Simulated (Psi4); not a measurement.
# wB97X-D/def2-TZVPD (density fitting, sweep point 4) run of [CF3]+ (SMILES F[C+](F)F)

Aim: the energy change on altering one bond length of [CF3]+ at wB97X-D/def2-TZVPD (density fitting, sweep point 4), from 2 runs. 

The calculation is run with Psi4 1.11.

**1. Starting point**

[CF3]+ has 4 atoms, charge +1, and is taken as a singlet. SMILES: `F[C+](F)F`. The coordinates come from a PBE0-D4/def2-TZVP relaxation.

Bond lengths: F1–C2 1.230 Å, C2–F3 1.230 Å, C2–F4 1.230 Å. Angles: F1–C2–F3 120.0°, F1–C2–F4 120.0°, F3–C2–F4 120.0°.

**2. A single-point energy at wB97X-D/def2-TZVPD (density fitting, sweep point 4)**

File calc.in:

```
memory 1600 mb

molecule system {
  1 1
  F      0.698600    -0.114600     1.005400
  C      0.000000     0.000000     0.000000
  F     -0.609500    -0.973400    -0.439400
  F     -0.089000     1.088000    -0.566000
  symmetry c1
}

set globals {
  basis                def2-TZVPD
  puream               true
  scf_type             df
  dft_radial_points    99
  dft_spherical_points 590
}

E, wfn = energy("wb97x-d", return_wfn=True)
```

Run with:

```sh
psi4 -n 1 calc.in calc.out
```

calc.out:

```text
[...]
  Running in c1 symmetry.
[...]
  Nuclear repulsion =  130.092792016670501
[...]
  Multiplicity = 1
[...]
  Nalpha       = 16
  Nbeta        = 16
[...]
    Number of basis functions: 157
[...]
   @DF-RKS iter   1:  -337.20165069135402    4.46439e-01   3.28913e-03 DIIS/ADIIS
[...]
   @DF-RKS iter   6:  -337.29521531947887   -2.40446e-07   6.84203e-07 DIIS
[...]
    Orbital Energies [Eh]
    ---------------------
    Doubly Occupied:
       1A    -25.237630     2A    -25.237627     3A    -25.237608
       4A    -10.953262     5A     -1.843254     6A     -1.751429
       7A     -1.751424     8A     -1.151655     9A     -1.083368
      10A     -1.083363    11A     -1.046529    12A     -0.926122
      13A     -0.926113    14A     -0.910561    15A     -0.910559
      16A     -0.873501
[...]
  @DF-RKS Final Energy:  -337.29521531947887
   => Energetics <=
    Nuclear Repulsion Energy =            130.0927920166705007
    One-Electron Energy =                -715.1966851339445839
    Two-Electron Energy =                 273.6929349179105202
    DFT Exchange-Correlation Energy =     -25.8840979467849479
    Empirical Dispersion Energy =          -0.0001591733303658
    VV10 Nonlocal Energy =                  0.0000000000000000
    Total Energy =                       -337.2952153194788707
[...]
 Multipole Moments:
 ------------------------------------------------------------------------------------
     Multipole            Electronic (a.u.)      Nuclear  (a.u.)        Total (a.u.)
 ------------------------------------------------------------------------------------
 L = 1.  Multiply by 2.5417464519 to convert [e a0] to [Debye]
 Dipole X            :         -0.0000270           -0.0000164           -0.0000434
 Dipole Y            :          0.0000158            0.0000000            0.0000158
 Dipole Z            :          0.0000042            0.0000000            0.0000042
 Magnitude           :                                                    0.0000464
[...]
```

Wall time 9.3 s (1 thread of Intel Xeon Platinum 8488C (Sapphire Rapids), shared host); peak memory 1.3 GiB.

**3. The distorted shape, same level**

File cf3.in:

```
memory 1600 MB

molecule system {
  1 1
  F      1.047926    -0.171904     1.508138
  C      0.000000     0.000000     0.000000
  F     -0.609500    -0.973400    -0.439400
  F     -0.089000     1.088000    -0.566000
  units angstrom
  symmetry c1
}

set globals {
  basis                def2-TZVPD
  puream               true
  scf_type             df
  dft_radial_points    99
  dft_spherical_points 590
}

e, wfn = energy('wb97x-d', return_wfn=True)
```

Run with:

```sh
psi4 cf3.in cf3.out -n 1
```

cf3.out:

```text
[...]
  Running in c1 symmetry.
[...]
  Nuclear repulsion =  114.082768816905656
[...]
  Multiplicity = 1
[...]
  Nalpha       = 16
  Nbeta        = 16
[...]
    Number of basis functions: 157
[...]
   @DF-RKS iter   1:  -336.91841585100821    1.16975e-01   4.30876e-03 ADIIS/DIIS
[...]
   @DF-RKS iter  10:  -337.14531702190618   -3.46266e-08   1.50396e-07 DIIS
[...]
    Orbital Energies [Eh]
    ---------------------
    Doubly Occupied:
       1A    -25.283586     2A    -25.283563     3A    -25.141584
       4A    -10.979529     5A     -1.846889     6A     -1.781655
       7A     -1.537023     8A     -1.171497     9A     -1.092370
      10A     -1.038992    11A     -1.037329    12A     -0.941938
      13A     -0.927029    14A     -0.842642    15A     -0.784274
      16A     -0.782616
[...]
  @DF-RKS Final Energy:  -337.14531702190618
   => Energetics <=
    Nuclear Repulsion Energy =            114.0827688169056557
    One-Electron Energy =                -683.9072148047359860
    Two-Electron Energy =                 258.3629906655745572
    DFT Exchange-Correlation Energy =     -25.6834629087554127
    Empirical Dispersion Energy =          -0.0003987908949689
    VV10 Nonlocal Energy =                  0.0000000000000000
    Total Energy =                       -337.1453170219061803
[...]
 Multipole Moments:
 ------------------------------------------------------------------------------------
     Multipole            Electronic (a.u.)      Nuclear  (a.u.)        Total (a.u.)
 ------------------------------------------------------------------------------------
 L = 1.  Multiply by 2.5417464519 to convert [e a0] to [Debye]
 Dipole X            :         -0.4048257           -0.0573314           -0.4621571
 Dipole Y            :          0.0664173            0.0094020            0.0758193
 Dipole Z            :         -0.5825917           -0.0824857           -0.6650775
 Magnitude           :                                                    0.8134284
[...]
```

Run time: 12 s. Hardware: 1 thread of Intel Xeon Platinum 8488C (Sapphire Rapids), shared host; peak memory 1.2 GiB.

**4. Summary of results**

Level: wB97X-D/def2-TZVPD (density fitting, sweep point 4).

| quantity | value |
| --- | --- |
| first shape: total energy | -337.29522 Eh |
| first shape: HOMO energy | -23.77 eV |
| first shape: LUMO energy | -8.37 eV |
| first shape: HOMO–LUMO gap | 15.40 eV |
| first shape: dispersion energy | -0.42 kJ/mol |
| distorted shape: total energy | -337.14532 Eh |
| distorted shape: HOMO energy | -21.30 eV |
| distorted shape: LUMO energy | -10.79 eV |
| distorted shape: HOMO–LUMO gap | 10.51 eV |
| distorted shape: dispersion energy | -1.05 kJ/mol |
| energy change with the F1–C2 bond stretched from 1.230 to 1.844 Å | 4.079 eV |

With the F1–C2 bond stretched from 1.230 to 1.844 Å the energy rises by 4.08 eV (394 kJ/mol). The first shape isn't relaxed at this level, so the change isn't measured from a minimum.
